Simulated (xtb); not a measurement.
# C3H6N (SMILES NC1[CH]C1) at GFN-FF

What is the energy change on altering one bond length of C3H6N at GFN-FF? 

The calculation is run with xtb 6.7.1.

6 further runs of the same task are left out: 6 set aside as unsound or not needed.

### 1 The system as given

C3H6N has 10 atoms, charge 0, and is taken as a doublet. SMILES: `NC1[CH]C1`. The shape is that of a GFN2-xTB optimisation. This is one conformer, not always the lowest.

Bond lengths: N1–C2 1.439 Å, C2–C3 1.464 Å, C2–C4 1.520 Å, C3–C4 1.460 Å, N1–H5 1.015 Å, N1–H6 1.015 Å, C2–H7 1.100 Å, C3–H8 1.068 Å, C4–H9 1.082 Å, C4–H10 1.085 Å. Some angles: N1–C2–C3 119.4°, N1–C2–C4 116.3°, C3–C2–C4 58.5°, C2–C3–C4 62.6°, C2–C4–C3 58.8°, N1–C2–H7 115.7°, C3–C2–H7 116.9°, C4–C2–H7 118.0°, C2–N1–H5 110.7°, C2–N1–H6 110.9°.

### 2 Energy and forces at GFN-FF

Input file .CHRG:

```
0
```

Input file .UHF:

```
1
```

Input file coord:

```
$coord angs
    -1.2341200     0.8107000    -0.2313400  N
    -0.0229000     0.0579000    -0.4243400  C
     0.1174100    -1.2546800     0.2094500  C
     0.8493300    -0.1408600     0.8046200  C
    -1.9421400     0.5301200    -0.9018300  H
    -1.0638800     1.8043100    -0.3458600  H
     0.4759800     0.1983200    -1.3942300  H
     0.4340300    -2.2022800    -0.1682100  H
     0.4548500     0.2878000     1.7159300  H
     1.9314400    -0.0913300     0.7358000  H
$end
```

Run with:

```
$ xtb coord --grad --gff > xtb.out
```

The program printed:

```text
* xtb version 6.7.1
[...]
         ::                     SUMMARY                     ::
         :::::::::::::::::::::::::::::::::::::::::::::::::::::
         :: total energy              -1.633953929359 Eh    ::
         :: gradient norm              0.023972309366 Eh/a0 ::
         ::.................................................::
         :: bond energy               -1.738477165249 Eh    ::
         :: angle energy               0.045636801700 Eh    ::
         :: torsion energy             0.005763354620 Eh    ::
         :: repulsion energy           0.077082744328 Eh    ::
         :: electrostat energy        -0.020368623667 Eh    ::
         :: dispersion energy         -0.003568859344 Eh    ::
         :: HB energy                  0.000000000000 Eh    ::
         :: XB energy                  0.000000000000 Eh    ::
         :: bonded atm energy         -0.000022181745 Eh    ::
         :: external energy            0.000000000000 Eh    ::
         :: add. restraining           0.000000000000 Eh    ::
         :: total charge               0.000000000000 e     ::
[...]
molecular dipole:
                 x           y           z       tot (Debye)
 q only:        0.198       0.053      -0.198       0.724
           -------------------------------------------------
          | TOTAL ENERGY               -1.633953929359 Eh   |
          | GRADIENT NORM               0.023972309366 Eh/α |
           -------------------------------------------------
########################################################################
[WARNING] Runtime exception occurred
-1- gfnff_setup: Could not read topology file.
########################################################################
[...]
```

Standard error:

```text
normal termination of xtb
```

It took 0.034 s on 1 thread of Intel Xeon Platinum 8259CL at 2.50GHz (Skylake/Cascade Lake), shared host.

### 3 The distorted shape

.CHRG is that of step 2.

.UHF is that of step 2.

Input file coord:

```
$coord angs
    -1.3089400     0.7896400    -0.0858800  N
    -0.0977200     0.0368400    -0.2788800  C
     0.0425900    -1.2757400     0.3549100  C
     0.7745100    -0.1619200     0.9500800  C
    -2.0169600     0.5090600    -0.7563700  H
    -1.1387000     1.7832500    -0.2004000  H
     0.4759800     0.1983200    -1.3942300  H
     0.3592100    -2.2233400    -0.0227500  H
     0.3800300     0.2667400     1.8613900  H
     1.8566200    -0.1123900     0.8812600  H
$end
```

Run with:

```
$ xtb --grad --gff -- coord > out.txt
```

The program printed:

```text
* xtb version 6.7.1
[...]
         ::                     SUMMARY                     ::
         :::::::::::::::::::::::::::::::::::::::::::::::::::::
         :: total energy              -1.619867174357 Eh    ::
         :: gradient norm              0.127027870756 Eh/a0 ::
         ::.................................................::
         :: bond energy               -1.717425196714 Eh    ::
         :: angle energy               0.045313179591 Eh    ::
         :: torsion energy             0.005562691868 Eh    ::
         :: repulsion energy           0.070591712928 Eh    ::
         :: electrostat energy        -0.020306655803 Eh    ::
         :: dispersion energy         -0.003583190210 Eh    ::
         :: HB energy                  0.000000000000 Eh    ::
         :: XB energy                  0.000000000000 Eh    ::
         :: bonded atm energy         -0.000019716016 Eh    ::
         :: external energy            0.000000000000 Eh    ::
         :: add. restraining           0.000000000000 Eh    ::
         :: total charge              -0.000000000000 e     ::
[...]
molecular dipole:
                 x           y           z       tot (Debye)
 q only:        0.198       0.053      -0.199       0.726
           -------------------------------------------------
          | TOTAL ENERGY               -1.619867174357 Eh   |
          | GRADIENT NORM               0.127027870756 Eh/α |
           -------------------------------------------------
########################################################################
[WARNING] Runtime exception occurred
-1- gfnff_setup: Could not read topology file.
########################################################################
[...]
```

Standard error:

```text
normal termination of xtb
```

Run time: 0.034 s. Hardware: 1 thread of Intel Xeon Platinum 8259CL at 2.50GHz (Skylake/Cascade Lake), shared host.

### 4 Results

Level: GFN-FF.

```
                                                         quantity         value
                      first shape: steric energy (arbitrary zero)   -1.63395 Eh
                 first shape: dipole moment (from atomic charges)        0.72 D
                                   first shape: dispersion energy  -9.37 kJ/mol
                            first shape: largest force on an atom    0.715 eV/Å
                  distorted shape: steric energy (arbitrary zero)   -1.61987 Eh
             distorted shape: dipole moment (from atomic charges)        0.73 D
                               distorted shape: dispersion energy  -9.41 kJ/mol
                        distorted shape: largest force on an atom    4.599 eV/Å
energy change with the C2–H7 bond stretched from 1.100 to 1.265 Å      0.383 eV
```

What this shows: With the C2–H7 bond stretched from 1.100 to 1.265 Å the energy rises by 0.38 eV (37.0 kJ/mol). The first shape isn't relaxed at this level, so the change isn't measured from a minimum. The largest force (first shape) is 0.72 eV/Å: the shape isn't a stationary point for this species at this level.
